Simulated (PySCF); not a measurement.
Gas-phase reaction: 6 CHF2 ⇌ 2 CF4 + 2 F2 + C4H6 (cyclic)

Computed with PySCF (xtb for GFN2) and rigid-rotor harmonic-oscillator thermochemistry at 1 bar. † marks an energy on the PBE0/def2-TZVP geometry and frequencies; other levels use their own. CCSD(T) freezes the core. 6-31G* has spherical d functions here. Open shells (unrestricted): CHF2 (multiplicity 2); the rest are closed-shell singlets. GFN2 has no spin-polarisation term. CHF2: computed as isolated molecules; such fragments, hydroxides, amides, oligomers or adducts are transient or little studied in the gas. CCSD(T) isn't extrapolated to the basis-set limit; its ΔH°(298 K) is -260.1 kJ in def2-SVP and -232.4 kJ in def2-TZVPP. The harmonic model lacks anharmonicity and excited electronic states, which grow with temperature; levels with a mode under 35 cm⁻¹ are left out.

ΔH° and ΔS° at 298 K: CCSD(T)/def2-SVP† -260 kJ, -347 J/K; GFN2-xTB -549 kJ, -348 J/K; HF/6-31G* 111 kJ, -351 J/K; M06-2X/def2-TZVP† -173 kJ, -347 J/K.

With the heat capacities included, give log10 K (1 bar) at 500, 800, 1000, 1400, 1600 K from CCSD(T)/def2-SVP†, GFN2-xTB, HF/6-31G*, M06-2X/def2-TZVP†.


| T (K) | CCSD(T)/def2-SVP† | GFN2-xTB | HF/6-31G* | M06-2X/def2-TZVP† |
|---|---|---|---|---|
| 500 | 9.0 | 39.2 | -29.9 | 0.0 |
| 800 | -1.0 | 17.7 | -25.5 | -6.7 |
| 1000 | -4.3 | 10.6 | -24.0 | -8.9 |
| 1400 | -8.0 | 2.6 | -22.1 | -11.2 |
| 1600 | -9.1 | 0.1 | -21.5 | -12.0 |
